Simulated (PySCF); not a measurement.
These 7 structures share the formula C4H7F. Theory: PBE0-D3(BJ)/def2-SVP geometry optimisation, gas phase in PySCF 2.14.0. Energies are electronic, without zero-point or thermal terms, for one conformer each. No frequencies were run at this level. Point groups hold within 0.08 Å.

Task: Order them by energy at this level, lowest first, and give relative energies in kcal/mol.
A. `CC(C)=CF`
B. `C/C=C(/C)F`
C. `[F:1][CH:2]1[CH2:3][CH2:4][CH2:5]1` with F1–C2–C3–C4 -142°, C2–C3–C4–C5 21°, C3–C4–C5–C2 -21°, F1–C2–C5–C4 142°
D. `[CH3:1]/[CH:2]=[CH:3]/[CH2:4][F:5]` with C2–C3–C4–F5 1°
E. `[CH2:1]=[CH:2][CH2:3][CH2:4][F:5]` with C1–C2–C3–C4 125°, C2–C3–C4–F5 60°
F. `[CH2:1]=[CH:2][C@H:3]([CH3:4])[F:5]` with C1–C2–C3–C4 120°
G. `[F:1][CH2:2][CH:3]1[CH2:4][CH2:5]1` with F1–C2–C3–C4 -150°

Result: B (0.0), A (3.1), C (4.8), F (7.0), D (7.9), E (10.4), G (10.5).

As drawn, the lowest has a C=C bond outside aromatic rings, which the highest lacks; the highest has a three-membered ring, which the lowest lacks. Neighbours under 2.5 kcal/mol apart (CC(C)=CF and FC1CCC1; FC1CCC1 and C=C[C@H](C)F; C=C[C@H](C)F and C/C=C/CF; C/C=C/CF and C=CCCF; others) can change places with a better method, another conformer or zero-point energy.

```tsv
SMILES	E (Eh)	E rel (kcal/mol)	dipole (D)	point group	A, B, C (MHz)
C/C=C(/C)F	-255.99395	0.0	1.32	–	9503, 3624, 2712
CC(C)=CF	-255.98904	3.1	1.54	Cs	8450, 3724, 2671
FC1CCC1	-255.98625	4.8	1.68	Cs	10366, 4322, 3440
C=C[C@H](C)F	-255.98282	7.0	1.68	C1	8196, 4067, 3055
C/C=C/CF	-255.98130	7.9	1.55	Cs	14871, 2528, 2220
C=CCCF	-255.97739	10.4	1.59	C1	13028, 2667, 2416
FCC1CC1	-255.97726	10.5	1.77	C1	12857, 3188, 2869
```

Time and hardware: 7 timed runs behind this (PBE0-D3(BJ)/def2-SVP geometry optimisation; inputs of 12 atoms) needed 18 to 48 s of wall time each (median 31 s), on one thread of various Arm Neoverse and Intel Xeon processors (where recorded). Some hosts were shared, so the times are rough.
